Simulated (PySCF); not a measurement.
**S2F2 (SMILES FSSF): CISD/STO-6G**

What is the vertical ionisation energy of S2F2 at CISD/STO-6G? The job is set up through a Python script.

The results are computed with PySCF 2.14.0.

17 further runs of the same task are left out: 5 that didn't finish, 12 set aside as unsound or not needed.

## (1) The system as given

The species is S2F2 (4 atoms), meant as a singlet with charge 0. SMILES: `FSSF`. Geometry: relaxed at GFN2-xTB.

Bond lengths: F1–S2 1.695 Å, S2–S3 1.921 Å, S3–F4 1.694 Å. Angles: F1–S2–S3 106.1°, S2–S3–F4 105.9°.

## (2) The energy at CISD/STO-6G

The input, run.py:

```python
from pyscf import gto, scf, ci

mol = gto.M(
    atom=[
    ('F', (-1.807340, -0.221690, -0.627860)),
    ('S', (-0.459150, 0.805490, -0.623660)),
    ('S', (1.055580, -0.303530, -0.217800)),
    ('F', (1.210900, -0.280260, 1.469320)),
],
    verbose=3,
    basis='sto-6g',
    max_memory=1860,
)

mf = scf.RHF(mol)
mf.conv_tol = 1e-10
mf.kernel()
if not mf.converged:
    mf = mf.newton().run(mf.mo_coeff, mf.mo_occ)

cisd = ci.CISD(mf, frozen=12)
cisd.kernel()
energy = cisd.e_tot
print('E(%s) = %.9f' % ('CISD', energy))
```

The run is started by

```bash
$ OMP_NUM_THREADS=1 python run.py
```

Output:

```text
converged SCF energy = -990.172915505124
E(RCISD) = -990.2857435271206  E_corr = -0.1128280219964521
E(CISD) = -990.285743527
```

It took 0.79 s on 1 thread of Intel Xeon 6975P-C (Granite Rapids), shared host; peak memory 0.1 GiB.

## (3) The doublet cation, same level

The input, job.py:

```python
from pyscf import gto, scf, ci

mol = gto.Mole()
mol.atom = '''
F   -1.807340  -0.221690  -0.627860
S   -0.459150   0.805490  -0.623660
S    1.055580  -0.303530  -0.217800
F    1.210900  -0.280260   1.469320
'''
mol.max_memory = 1860
mol.spin = 1
mol.basis = 'sto-6g'
mol.charge = 1
mol.verbose = 3
mol.build()

mf = scf.UHF(mol)
mf.conv_tol = 1e-10
mf.kernel()
if not mf.converged:
    mf = mf.newton().run(mf.mo_coeff, mf.mo_occ)

cisd = ci.CISD(mf, frozen=12)
cisd.kernel()
etot = cisd.e_tot
print(f'total energy: {etot:.8f} hartree')
```

The run is started by

```bash
$ OMP_NUM_THREADS=1 python job.py
```

Output:

```text
converged SCF energy = -989.894082435811  <S^2> = 0.87705761  2S+1 = 2.1232594
E(UCISD) = -990.0392922503993  E_corr = -0.1452098145883072
total energy: -990.03929225 hartree
```

It took 0.93 s on 1 thread of Intel Xeon 6975P-C (Granite Rapids), shared host; peak memory 0.11 GiB.

## (4) What came out

At CISD/STO-6G, 12 core orbitals frozen:

| quantity | value |
| --- | --- |
| singlet S2F2: total energy | -990.28574 Eh |
| singlet S2F2: dipole moment (Hartree–Fock density) | 0.68 D |
| singlet S2F2: HOMO energy (Hartree–Fock orbitals) | -8.05 eV |
| singlet S2F2: LUMO energy (Hartree–Fock orbitals) | 8.73 eV |
| singlet S2F2: HOMO–LUMO gap (Hartree–Fock orbitals) | 16.79 eV |
| singlet S2F2: correlation energy (12 core orbitals frozen) | -112.8 mEh |
| doublet cation: total energy | -990.03929 Eh |
| doublet cation: HOMO energy (Hartree–Fock orbitals) (highest over α and β) | -15.42 eV |
| doublet cation: LUMO energy (Hartree–Fock orbitals) (lowest over α and β) | -7.03 eV |
| doublet cation: correlation energy (12 core orbitals frozen) | -145.2 mEh |
| doublet cation: ⟨S²⟩ of the reference determinant | 0.877 |
| vertical ionisation energy (to the doublet cation) | 6.706 eV |

**Reading.** Removing an electron at fixed nuclei costs 6.71 eV (155 kcal/mol). In a minimal basis such a difference can be off by several eV, whatever the method. ⟨S²⟩ (doublet cation) is 0.88 where a pure doublet has 0.75: the reference is spin-contaminated.
